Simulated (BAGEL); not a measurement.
# C3H4N2 (SMILES [H]/N=C1/C=NC1) at HF/STO-3G (density fitting with qzvpp-jkfit)

Aim: the vertical singlet–triplet gap of C3H4N2 at HF/STO-3G (density fitting with qzvpp-jkfit), from 2 runs. 

Program for the calculation: BAGEL 1.2.2.

2 further runs of the same task are left out: 2 set aside as unsound or not needed.

### Step 1. Starting point

The species is C3H4N2 (9 atoms), meant as a singlet with charge 0. SMILES: `[H]/N=C1/C=NC1`. The shape is that of a GFN2-xTB optimisation.

Bond lengths: N1–C2 1.247 Å, C2–C3 1.469 Å, C3–N4 1.284 Å, C2–C5 1.537 Å, N4–C5 1.483 Å, N1–H6 1.018 Å, C3–H7 1.075 Å, C5–H8 1.089 Å, C5–H9 1.089 Å. Some angles: N1–C2–C3 134.8°, N1–C2–C5 141.0°, C3–C2–C5 84.1°, C2–C3–N4 96.7°, C3–N4–C5 93.2°, C2–C5–N4 86.0°, C2–N1–H6 116.2°, C2–C3–H7 135.2°, N4–C3–H7 128.2°, C2–C5–H8 116.3°.

### Step 2. A single-point energy at HF/STO-3G (density fitting with qzvpp-jkfit)

input.json

```json
{ "bagel" : [

{
  "title" : "molecule",
  "basis" : "sto-3g",
  "df_basis" : "qzvpp-jkfit",
  "angstrom" : true,
  "geometry" : [
    { "atom" : "N", "xyz" : [      -0.453730,       1.616430,      -0.683740 ] },
    { "atom" : "C", "xyz" : [      -0.035990,       0.514160,      -0.278280 ] },
    { "atom" : "C", "xyz" : [       1.215770,      -0.239490,      -0.433020 ] },
    { "atom" : "N", "xyz" : [       0.878370,      -1.240030,       0.297060 ] },
    { "atom" : "C", "xyz" : [      -0.463290,      -0.679310,       0.590350 ] },
    { "atom" : "H", "xyz" : [      -1.391810,       1.878830,      -0.387310 ] },
    { "atom" : "H", "xyz" : [       2.142500,      -0.079590,      -0.954370 ] },
    { "atom" : "H", "xyz" : [      -1.273170,      -1.294370,       0.200300 ] },
    { "atom" : "H", "xyz" : [      -0.618670,      -0.476630,       1.649020 ] }
  ]
},

{ "title" : "hf" },

{ "title" : "print", "file" : "orbitals.molden", "orbitals" : true }

]}
```

The run is started by

```console
$ BAGEL_NUM_THREADS=1 BAGEL input.json > input.out
```

Standard output:

```text
* using 1 threads per process

  ===============================================================
  ===============================================================

  *** Geometry ***

  { "atom" : "N", "xyz" : [     -0.857425,      3.054610,     -1.292081 ] },
  { "atom" : "C", "xyz" : [     -0.068011,      0.971622,     -0.525873 ] },
  { "atom" : "C", "xyz" : [      2.297472,     -0.452571,     -0.818289 ] },
  { "atom" : "N", "xyz" : [      1.659879,     -2.343317,      0.561362 ] },
  { "atom" : "C", "xyz" : [     -0.875491,     -1.283710,      1.115600 ] },
  { "atom" : "H", "xyz" : [     -2.630140,      3.550474,     -0.731910 ] },
  { "atom" : "H", "xyz" : [      4.048738,     -0.150403,     -1.803498 ] },
  { "atom" : "H", "xyz" : [     -2.405943,     -2.446005,      0.378512 ] },
  { "atom" : "H", "xyz" : [     -1.169117,     -0.900700,      3.116196 ] },

  Number of auxiliary basis functions:      451

  Since a DF basis is specified, we compute 2- and 3-index integrals:
    o Being stored without compression. Storage requirement is 0.003 GB

  Number of basis functions:       29
  Number of electrons      :       36

    * METHOD: MOLECULE                             0.14

  *** RHF ***

  === Nuclear Repulsion ===
   155.2161748582

      * DIIS with orbital gradients will be used.

  === RHF iteration (sto-3g) ===
      0       -221.78833510          0.02204870           0.02
      1       -221.87148267          0.01320815           0.02
      2       -221.90732647          0.00162757           0.02
      3       -221.90880148          0.00044078           0.02
      4       -221.90891110          0.00017878           0.02
      5       -221.90893187          0.00003929           0.02
      6       -221.90893248          0.00001750           0.02
      7       -221.90893259          0.00000700           0.02
      8       -221.90893262          0.00000223           0.02
      9       -221.90893263          0.00000091           0.02
     10       -221.90893263          0.00000037           0.02
     11       -221.90893263          0.00000011           0.02
     12       -221.90893263          0.00000005           0.02
     13       -221.90893263          0.00000002           0.02
     14       -221.90893263          0.00000001           0.02
    * SCF iteration converged.

    * Permanent dipole moment:
           (    0.638131,    -0.099769,    -0.227042) a.u.

    * METHOD: HF                                   0.31

    * METHOD: PRINT                                0.00

  ===============================================================
```

It took 0.62 s on 1 thread of Arm Neoverse V2, shared host.

### Step 3. The triplet at the same level

hf.json

```json
{ "bagel" : [

{
  "title" : "molecule",
  "basis" : "sto-3g",
  "df_basis" : "qzvpp-jkfit",
  "angstrom" : "true",
  "geometry" : [
    { "atom" : "N", "xyz" : [   -0.453730,    1.616430,   -0.683740 ] },
    { "atom" : "C", "xyz" : [   -0.035990,    0.514160,   -0.278280 ] },
    { "atom" : "C", "xyz" : [    1.215770,   -0.239490,   -0.433020 ] },
    { "atom" : "N", "xyz" : [    0.878370,   -1.240030,    0.297060 ] },
    { "atom" : "C", "xyz" : [   -0.463290,   -0.679310,    0.590350 ] },
    { "atom" : "H", "xyz" : [   -1.391810,    1.878830,   -0.387310 ] },
    { "atom" : "H", "xyz" : [    2.142500,   -0.079590,   -0.954370 ] },
    { "atom" : "H", "xyz" : [   -1.273170,   -1.294370,    0.200300 ] },
    { "atom" : "H", "xyz" : [   -0.618670,   -0.476630,    1.649020 ] }
  ]
},
{
  "title" : "uhf",
  "nopen" : 2
},
{
  "title" : "print",
  "file" : "orbitals.molden",
  "orbitals" : "true"
}

]}
```

The run is started by

```console
$ BAGEL_NUM_THREADS=1 BAGEL hf.json > hf.out
```

Standard output:

```text
* using 1 threads per process

  ===============================================================
  ===============================================================

  *** Geometry ***

  { "atom" : "N", "xyz" : [     -0.857425,      3.054610,     -1.292081 ] },
  { "atom" : "C", "xyz" : [     -0.068011,      0.971622,     -0.525873 ] },
  { "atom" : "C", "xyz" : [      2.297472,     -0.452571,     -0.818289 ] },
  { "atom" : "N", "xyz" : [      1.659879,     -2.343317,      0.561362 ] },
  { "atom" : "C", "xyz" : [     -0.875491,     -1.283710,      1.115600 ] },
  { "atom" : "H", "xyz" : [     -2.630140,      3.550474,     -0.731910 ] },
  { "atom" : "H", "xyz" : [      4.048738,     -0.150403,     -1.803498 ] },
  { "atom" : "H", "xyz" : [     -2.405943,     -2.446005,      0.378512 ] },
  { "atom" : "H", "xyz" : [     -1.169117,     -0.900700,      3.116196 ] },

  Number of auxiliary basis functions:      451

  Since a DF basis is specified, we compute 2- and 3-index integrals:
    o Being stored without compression. Storage requirement is 0.003 GB

  Number of basis functions:       29
  Number of electrons      :       36

    * METHOD: MOLECULE                             0.14

  *** Open-shell HF ***

  === Nuclear Repulsion ===
   155.2161748582

      * DIIS with orbital gradients will be used.

  === UHF iteration (sto-3g) ===
      0       -221.56038959          0.04461085           0.03
      1       -221.69074454          0.02643935           0.03
      2       -221.74159127          0.01330732           0.03
      3       -221.76274134          0.00551718           0.03
      4       -221.78340695          0.00300527           0.03
      5       -221.78865638          0.00194393           0.03
      6       -221.79298188          0.00086131           0.03
      7       -221.79424615          0.00038046           0.03
      8       -221.79458997          0.00015187           0.03
      9       -221.79461973          0.00007342           0.03
     10       -221.79463930          0.00003264           0.03
     11       -221.79464535          0.00001622           0.03
     12       -221.79464704          0.00000732           0.03
     13       -221.79464733          0.00000429           0.03
     14       -221.79464740          0.00000308           0.03
     15       -221.79464741          0.00000275           0.03
     16       -221.79464742          0.00000262           0.03
     17       -221.79464742          0.00000250           0.03
     18       -221.79464744          0.00000231           0.03
     19       -221.79464746          0.00000191           0.03
     20       -221.79464748          0.00000122           0.03
     21       -221.79464749          0.00000062           0.03
     22       -221.79464749          0.00000038           0.03
     23       -221.79464749          0.00000023           0.03
     24       -221.79464749          0.00000015           0.03
     25       -221.79464749          0.00000010           0.03
     26       -221.79464749          0.00000006           0.03
     27       -221.79464749          0.00000004           0.03
     28       -221.79464749          0.00000004           0.03
     29       -221.79464749          0.00000004           0.03
     30       -221.79464749          0.00000003           0.03
     31       -221.79464749          0.00000002           0.03
     32       -221.79464749          0.00000001           0.03
     33       -221.79464749          0.00000001           0.03
    * SCF iteration converged.

    * S^2 (UHF) is 2.2647

    * Permanent dipole moment:
           (    0.845136,    -0.895072,     0.112792) a.u.

    * METHOD: UHF                                  1.18

    * METHOD: PRINT                                0.00

  ===============================================================
```

Wall time 1.5 s (1 thread of Arm Neoverse V2, shared host).

### Step 4. Outcome

Level: HF/STO-3G (density fitting with qzvpp-jkfit).

| quantity | value |
| --- | --- |
| singlet: total energy | -221.90893 Eh |
| singlet: dipole moment | 1.74 D |
| singlet: HOMO energy | -9.38 eV |
| singlet: LUMO energy | 5.96 eV |
| singlet: HOMO–LUMO gap | 15.34 eV |
| triplet: total energy | -221.79465 Eh |
| triplet: dipole moment | 3.14 D |
| triplet: ⟨S²⟩ | 2.265 |
| vertical energy of the triplet above the singlet | 3.110 eV |

At this shape the triplet lies 3.11 eV (72 kcal/mol) above the singlet. In a minimal basis such a difference can be off by several eV, whatever the method. ⟨S²⟩ (triplet) is 2.26 where a pure triplet has 2.00: the reference is spin-contaminated.
